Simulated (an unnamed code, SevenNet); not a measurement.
## C axis length of 1T (CdI2-type) ZrTe₂ at several levels of theory

No measured value is used here.

```tsv
level (code)	value (Å)
SevenNet-l3i5 (SevenNet)	?
LDA (unnamed code)	?
PBE (unnamed code)	7.050
PBEsol (unnamed code)	6.593
r²SCAN (unnamed code)	6.956
HSE06 (unnamed code)	7.064
PBE0 (unnamed code)	7.026
```

Question: Fill in the missing entries.

Answer: 
- SevenNet-l3i5 (SevenNet), value (Å): 6.900
- LDA (unnamed code), value (Å): 6.494

SevenNet-l3i5, LDA, PBE, PBEsol, r²SCAN, HSE06, PBE0: the relaxation could not lower the start's symmetry, so the cell can be a saddle point above a distorted one. LDA, PBE, PBEsol, r²SCAN, HSE06, PBE0: the cell comes from a level without a dispersion term, which matters for the spacing of layers, chains or molecules. Cutoffs and k meshes differ between the levels. The unnamed code's density-functional and Hartree–Fock values are scalar-relativistic unless marked +SOC, with PAW data made under PBE.

Machine-learned potentials (SevenNet-l3i5) are trained on DFT data, which may include these solids.
